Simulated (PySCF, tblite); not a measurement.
# CH₈NO+, a complex of two parts as drawn: NMR shifts, interaction energy, spin-spin couplings and core binding energies

Wanted: the NMR shifts, interaction energy, spin-spin couplings and core binding energies for `[OH3+]` with `CN`.

Computed with tblite 0.8.0 and PySCF 2.14.0; each step states its level. No surroundings beyond the atoms listed, unless a continuum is named. Atoms count from 0, parts from 1.

## (1) The system as given

11 atoms, charge 1, multiplicity 1; geometry: rigid parts in contact. Parts: 1 = atoms 0–3, `[OH3+]`, charge 1; 2 = atoms 4–10, `CN`, charge 0.

## (2) Docking the parts with GFN2-xTB

Job settings and geometry (Å):

```
{"job": {"kind": "dock", "xc": "GFN2-xTB", "basis": "xTB"}, "charge": 1, "multiplicity": 1, "parts": [{"atoms": "0-3", "charge": 1, "multiplicity": 1}, {"atoms": "4-10", "charge": 0, "multiplicity": 1}]}
O      0.003522    -0.002758     0.212980
H     -0.595494    -0.729718    -0.070065
H     -0.336466     0.880632    -0.054443
H      0.928439    -0.148156    -0.088471
C      2.121331    -0.066418    -1.974649
N      2.865485     0.611606    -3.021552
H      1.028605    -0.022836    -2.091551
H      2.382259     0.382853    -1.017189
H      2.423874    -1.112930    -1.957382
H      2.645998     0.206264    -3.925464
H      2.610447     1.593125    -3.055763
```

Level: GFN2-xTB search for minima from random contacts, gas phase.

Run with:

```bash
$ OMP_NUM_THREADS=1 python cluster_run.py task.json out
```

One launch serves the whole session: the jobs run in the order shown.

Log:

```text
step      E/eV     max force
  0    -344.98807    0.738
  1    -345.00309    0.321
  2    -345.00989    0.208
  3    -345.01529    0.210
  4    -345.01794    0.154
  5    -345.01987    0.111
  6    -345.02164    0.149
  7    -345.02477    0.216
  8    -345.02969    0.227
  9    -345.03638    0.315
 10    -345.04404    0.337
 11    -345.05500    0.360
 12    -345.07103    0.442
 13    -345.08401    0.381
 14    -345.09221    0.384
 15    -345.10015    0.229
 16    -345.10682    0.353
 17    -345.11402    0.288
 18    -345.11929    0.162
 19    -345.12210    0.140
 20    -345.12352    0.099
 21    -345.12436    0.070
 22    -345.12471    0.040
 23    -345.12487    0.026
 24    -345.12493    0.021
 25    -345.12499    0.021
 26    -345.12504    0.018
 27    -345.12509    0.020
 28    -345.12513    0.024
 29    -345.12518    0.026
 30    -345.12526    0.029
 31    -345.12539    0.046
 32    -345.12555    0.048
 33    -345.12571    0.037
 34    -345.12583    0.039
 35    -345.12600    0.038
 36    -345.12631    0.072
 37    -345.12676    0.090
 38    -345.12718    0.067
 39    -345.12746    0.049
 40    -345.12770    0.041
 41    -345.12793    0.054
 42    -345.12820    0.050
 43    -345.12847    0.047
 44    -345.12878    0.054
 45    -345.12927    0.068
 46    -345.13032    0.119
 47    -345.13247    0.188
 48    -345.13490    0.279
 49    -345.12798    0.562
 50    -345.14055    0.247
 51    -345.14397    0.249
 52    -345.14879    0.449
 53    -345.15365    0.234
 54    -345.15599    0.113
 55    -345.15798    0.138
 56    -345.15879    0.090
 57    -345.16152    0.093
 58    -345.16495    0.146
 59    -345.16946    0.334
 60    -345.17661    0.362
 61    -345.19147    0.431
 62    -345.20270    0.557
 63    -345.19397    0.909
 64    -345.22622    0.451
 65    -345.23681    0.376
 66    -345.25099    0.333
 67    -345.26616    0.843
 68    -345.27512    0.488
 69    -345.28582    0.692
 70    -345.29225    0.478
 71    -345.29877    0.348
 72    -345.31363    0.360
 73    -345.32172    0.624
 74    -345.33001    0.427
 75    -345.33990    0.413
 76    -345.34750    0.397
 77    -345.35824    0.397
 78    -345.38653    0.474
 79    -345.42812    0.574
 80    -345.47582    0.609
 81    -345.53631    0.742
 82    -345.55736    1.236
 83    -345.63898    1.311
 84    -345.75007    1.337
 85    -345.83984    1.687
 86    -345.91171    2.618
 87    -345.92298    2.831
 88    -346.15212    2.333
 89    -346.37825    1.878
 90    -346.60599    1.807
 91    -346.73467    1.869
 92    -346.87081    0.855
 93    -346.94214    0.963
 94    -347.01168    0.823
 95    -347.07933    0.608
 96    -347.10893    1.159
 97    -347.12998    0.991
 98    -347.16515    0.591
 99    -347.20225    0.704
100    -347.21943    0.487
101    -347.23195    1.069
102    -347.25763    0.368
103    -347.27352    0.292
104    -347.28755    0.393
105    -347.29496    0.360
106    -347.30069    0.230
107    -347.30923    0.311
108    -347.31451    0.325
109    -347.32535    0.325
110    -347.34022    0.262
111    -347.35246    0.266
112    -347.36036    0.492
113    -347.36465    0.525
114    -347.37524    0.298
115    -347.38435    0.329
116    -347.39415    0.294
117    -347.40070    0.166
118    -347.40548    0.307
119    -347.40966    0.171
120    -347.41353    0.177
121    -347.41729    0.154
122    -347.42011    0.128
123    -347.42211    0.133
124    -347.42559    0.128
125    -347.42845    0.221
126    -347.43174    0.133
127    -347.43387    0.123
128    -347.43557    0.118
129    -347.43645    0.116
130    -347.43793    0.099
131    -347.43897    0.091
132    -347.43997    0.152
133    -347.44087    0.083
134    -347.44188    0.088
135    -347.44289    0.112
136    -347.44356    0.099
137    -347.44436    0.066
138    -347.44483    0.044
139    -347.44515    0.041
140    -347.44531    0.032
141    -347.44538    0.018
142    -347.44541    0.010

distinct minima (kcal/mol above the one taken): 0.00
binding energy -58.363 kcal/mol
```

Relaxation path:

```csv
step,energy from step 0 (eV),largest force (eV/Å)
0,0.0000,0.7381
5,-0.0318,0.1104
10,-0.0560,0.3371
15,-0.1121,0.2294
20,-0.1354,0.0993
25,-0.1369,0.0211
30,-0.1372,0.0289
35,-0.1379,0.0385
40,-0.1396,0.0411
45,-0.1412,0.0680
50,-0.1525,0.2467
55,-0.1699,0.1378
60,-0.1885,0.3615
65,-0.2487,0.3764
70,-0.3042,0.4781
75,-0.3518,0.4130
80,-0.4878,0.6094
85,-0.8518,1.6873
90,-1.6179,1.8072
95,-2.0913,0.6081
100,-2.2314,0.4870
105,-2.3069,0.3601
110,-2.3521,0.2618
115,-2.3963,0.3284
120,-2.4255,0.1762
125,-2.4404,0.2203
130,-2.4499,0.0991
135,-2.4548,0.1118
140,-2.4572,0.0326
142,-2.4573,0.0095
```

Distances of close pairs at the start and the end, largest changes first:

```csv
bond,before (Å),after (Å),change (Å)
H2–N5,4.374,1.063,-3.310
O0–H2,0.984,1.610,+0.627
C4–N5,1.452,1.480,+0.027
O0–H1,0.984,0.961,-0.022
O0–H3,0.984,0.961,-0.022
C4–H6,1.100,1.087,-0.013
N5–H10,1.015,1.025,+0.010
N5–H9,1.015,1.025,+0.010
```

Bonds of the start that broke: O0–H2.

Bonds that formed: H2–N5.

Contacts between the parts in the structure taken on (a selection, picked against the atoms' radii; other short pairs can be missing):

```csv
atoms,distance (Å),kind (by distance and angle),angle (°)
H2···N5,1.06,bonding distance,–
```

## (3) Optimising the geometry at PBE0-D3(BJ)/def2-SVPD

Job settings and geometry (Å):

```
{"job": {"xc": "PBE0", "basis": "def2-SVPD", "d3": "d3bj", "grid": 2, "kind": "geom", "shake": 0.01}, "charge": 1, "multiplicity": 1, "parts": [{"atoms": "0-3", "charge": 1, "multiplicity": 1}, {"atoms": "4-10", "charge": 0, "multiplicity": 1}]}
O      0.516129     0.499281     0.265341
H     -0.458628     0.590599     0.398177
H      1.237024     0.620974    -1.162971
H      0.930694     0.390255     1.120346
C      2.027801    -0.665753    -2.636669
N      1.753803     0.697473    -2.092510
H      1.104801    -1.195056    -2.773292
H      2.658943    -1.210358    -1.926938
H      2.553622    -0.591804    -3.557543
H      2.630057     1.205174    -1.941053
H      1.156442     1.222378    -2.726139
```

Log:

```text
step   0  E = -172.36341396  max force = 0.025867
step   1  E = -172.36558448  max force = 0.009606
step   2  E = -172.36570816  max force = 0.001395
step   3  E = -172.36573023  max force = 0.001119
step   4  E = -172.36576242  max force = 0.001344
step   5  E = -172.36577535  max force = 0.001140
step   6  E = -172.36578121  max force = 0.000353
optimisation converged
```

Wall time 31 s (1 thread of Arm Neoverse V2, shared host); peak memory 0.56 GiB.

Step by step:

```csv
step,energy from step 0 (eV),largest force component (eV/Å)
0,0.0000,1.3301
1,-0.0591,0.4940
2,-0.0624,0.0717
3,-0.0630,0.0575
4,-0.0639,0.0691
5,-0.0643,0.0586
6,-0.0644,0.0182
```

Distances of close pairs at the start and the end, largest changes first:

```csv
bond,before (Å),after (Å),change (Å)
C4–H8,1.063,1.094,+0.031
O0–H1,0.988,0.963,-0.025
C4–H6,1.073,1.095,+0.022
H2–N5,1.066,1.057,-0.009
C4–N5,1.493,1.486,-0.008
O0–H3,0.956,0.963,+0.007
N5–H10,1.017,1.024,+0.007
N5–H9,1.024,1.023,-0.001
```

The final coordinates are the input of the step that follows.

```csv
at the end point,value
point group (found at 0.08 Å tolerance),C1
"rotational constants (GHz, main isotopes)","24.860, 4.177, 3.799"
```

Contacts at the end point (a selection, picked against the atoms' radii; other short pairs can be missing):

```csv
atoms,distance (Å),kind (by distance and angle),angle (°)
H2···N5,1.06,bonding distance,–
```

Against the parts relaxed at this level the binding energy is -72.28 kcal/mol, without counterpoise. A hydrogen has moved between the parts, so this holds the energy of that transfer.

## (4) NMR shieldings: PBE0/pcSseg-2

Job settings and geometry (Å):

```
{"job": {"kind": "nmr", "xc": "PBE0", "basis": "pcSseg-2"}, "charge": 1, "multiplicity": 1, "parts": [{"atoms": "0-3", "charge": 1, "multiplicity": 1}, {"atoms": "4-10", "charge": 0, "multiplicity": 1}]}
O      0.502892     0.469772     0.269641
H     -0.438389     0.323557     0.411918
H      1.264563     0.680914    -1.173503
H      0.904664     0.529740     1.143089
C      2.040336    -0.620869    -2.641371
N      1.761054     0.736353    -2.105501
H      1.089701    -1.147527    -2.771445
H      2.663725    -1.158998    -1.920440
H      2.559196    -0.537252    -3.601237
H      2.622458     1.272034    -1.969698
H      1.171198     1.279241    -2.741886
```

With the program's defaults for keys left out, this is: GIAO PBE0/pcSseg-2 NMR shielding, non-relativistic, gas phase.

Log:

```text
coarse grid: 8200 points
cycle   1  E = -172.4879770069  dE =  2.593e-01  |g| = 6.159e-01  |ddm| = 1.828e+00
cycle   2  E = -172.4237678121  dE =  6.421e-02  |g| = 8.653e-01  |ddm| = 6.077e-01
cycle   3  E = -172.5546850820  dE = -1.309e-01  |g| = 4.766e-02  |ddm| = 3.898e-01
cycle   4  E = -172.5550736565  dE = -3.886e-04  |g| = 1.455e-02  |ddm| = 2.863e-02
cycle   5  E = -172.5551196412  dE = -4.598e-05  |g| = 4.312e-03  |ddm| = 1.036e-02
cycle   6  E = -172.5551238556  dE = -4.214e-06  |g| = 3.714e-04  |ddm| = 2.171e-03
final grid: 76384 points
cycle   7  E = -172.5496117116  dE = -8.778e-05  |g| = 7.111e-03  |ddm| = 2.191e-02
cycle   8  E = -172.5496080728  dE =  3.639e-06  |g| = 8.348e-03  |ddm| = 7.261e-03
cycle   9  E = -172.5496225229  dE = -1.445e-05  |g| = 7.137e-04  |ddm| = 3.896e-03
cycle  10  E = -172.5496225968  dE = -7.393e-08  |g| = 3.237e-04  |ddm| = 4.237e-04
cycle  11  E = -172.5496226158  dE = -1.902e-08  |g| = 5.060e-05  |ddm| = 1.458e-04
cycle  12  E = -172.5496226162  dE = -3.656e-10  |g| = 1.939e-05  |ddm| = 2.571e-05
converged SCF energy = -172.5496226162

GIAO shielding tensors (ppm)
atom      isotropic    diamagn.    paramagn.     s11        s22        s33       span
  0 O      314.235     390.378     -76.143    283.638    325.362    333.706     50.068
  1 H       28.652      32.156      -3.504     20.759     22.705     42.492     21.732
  2 H       19.739      29.558      -9.819      6.832      9.894     42.492     35.660
  3 H       28.660      31.211      -2.552     20.788     22.637     42.554     21.766
  4 C      154.529     238.111     -83.582    138.527    139.522    185.538     47.011
  5 N      221.417     312.276     -90.859    217.923    223.015    223.312      5.388
  6 H       28.318      28.666      -0.348     24.343     26.394     34.218      9.875
  7 H       28.291      27.412       0.879     24.304     26.391     34.176      9.872
  8 H       28.253      22.637       5.616     24.009     26.029     34.721     10.713
  9 H       27.515      26.186       1.329     21.222     23.678     37.646     16.424
 10 H       27.500      28.012      -0.513     21.202     23.650     37.647     16.445

== part 1 alone, relaxed ==
coarse grid: 2952 points
cycle   1  E = -76.6453515167  dE =  3.647e-01  |g| = 3.393e-01  |ddm| = 1.062e+00
cycle   2  E = -76.6472756599  dE = -1.924e-03  |g| = 3.288e-01  |ddm| = 2.385e-01
cycle   3  E = -76.6638426583  dE = -1.657e-02  |g| = 5.466e-02  |ddm| = 1.256e-01
cycle   4  E = -76.6643132266  dE = -4.706e-04  |g| = 5.255e-03  |ddm| = 1.794e-02
cycle   5  E = -76.6643165854  dE = -3.359e-06  |g| = 2.519e-04  |ddm| = 2.255e-03
final grid: 27328 points
cycle   6  E = -76.6578716375  dE = -3.973e-05  |g| = 1.273e-03  |ddm| = 9.455e-03
cycle   7  E = -76.6578717311  dE = -9.366e-08  |g| = 7.736e-04  |ddm| = 7.138e-04
cycle   8  E = -76.6578717991  dE = -6.799e-08  |g| = 3.729e-04  |ddm| = 3.300e-04
cycle   9  E = -76.6578718207  dE = -2.160e-08  |g| = 3.348e-05  |ddm| = 1.212e-04
cycle  10  E = -76.6578718209  dE = -1.689e-10  |g| = 2.312e-06  |ddm| = 2.059e-05
converged SCF energy = -76.6578718209

GIAO shielding tensors (ppm)
atom      isotropic    diamagn.    paramagn.     s11        s22        s33       span
  0 O      304.784     381.117     -76.334    272.633    320.858    320.860     48.227
  1 H       23.873      24.692      -0.819     16.596     17.173     37.850     21.254
  2 H       23.873      24.692      -0.819     16.596     17.172     37.850     21.254
  3 H       23.873      24.692      -0.819     16.596     17.172     37.850     21.254

== part 2 alone, relaxed ==
coarse grid: 5248 points
cycle   1  E = -95.7514220904  dE = -2.453e-02  |g| = 3.415e-01  |ddm| = 1.523e+00
cycle   2  E = -95.7362640008  dE =  1.516e-02  |g| = 4.401e-01  |ddm| = 5.604e-01
cycle   3  E = -95.7789700202  dE = -4.271e-02  |g| = 3.348e-02  |ddm| = 3.015e-01
cycle   4  E = -95.7791511310  dE = -1.811e-04  |g| = 1.272e-02  |ddm| = 2.223e-02
cycle   5  E = -95.7791835440  dE = -3.241e-05  |g| = 3.542e-03  |ddm| = 8.060e-03
cycle   6  E = -95.7791863085  dE = -2.765e-06  |g| = 2.860e-04  |ddm| = 1.985e-03
final grid: 49064 points
cycle   7  E = -95.7802581233  dE = -3.968e-05  |g| = 6.023e-03  |ddm| = 1.518e-02
cycle   8  E = -95.7802539385  dE =  4.185e-06  |g| = 7.465e-03  |ddm| = 7.694e-03
cycle   9  E = -95.7802665114  dE = -1.257e-05  |g| = 4.948e-04  |ddm| = 4.310e-03
cycle  10  E = -95.7802665527  dE = -4.130e-08  |g| = 2.152e-04  |ddm| = 3.590e-04
cycle  11  E = -95.7802665622  dE = -9.459e-09  |g| = 2.774e-05  |ddm| = 1.161e-04
cycle  12  E = -95.7802665623  dE = -1.630e-10  |g| = 2.661e-06  |ddm| = 2.118e-05
converged SCF energy = -95.7802665623

GIAO shielding tensors (ppm)
atom      isotropic    diamagn.    paramagn.     s11        s22        s33       span
  0 C      152.172     239.058     -86.886    129.921    142.296    184.300     54.379
  1 N      244.407     313.566     -69.158    210.319    248.034    274.870     64.551
  2 H       28.588      29.384      -0.796     23.631     26.811     35.322     11.691
  3 H       28.842      29.089      -0.247     24.964     27.203     34.360      9.396
  4 H       28.843      29.086      -0.244     24.968     27.202     34.359      9.391
  5 H       31.264      31.358      -0.094     24.225     28.882     40.684     16.458
  6 H       31.264      31.363      -0.098     24.226     28.883     40.685     16.459
```

Run time: 22 s. Hardware: 1 thread of Arm Neoverse V2, shared host; peak memory 0.76 GiB.

No reference compound was run at this level, so shieldings alone are listed. Each atom is listed at this fixed geometry, with no averaging over motion; a spectrum would average atoms that exchange fast.

```csv
atoms,σ (ppm)
C4,154.5
H2,19.74
H10,27.50
H9,27.52
H8,28.25
H7,28.29
H6,28.32
H1,28.65
H3,28.66
O0,314.2
N5,221.4
```

Charges from the same density, by scheme (e):

```csv
atoms,Mulliken,IAO,Hirshfeld,ESP fit
O0,-0.47,-0.70,-0.23,-1.06
C4,0.03,-0.33,-0.01,-0.08
N5,-0.05,-0.36,-0.01,-0.19
```

Mayer bond orders: C4–N5 0.89.

(Part 1 of 3 ends here.)
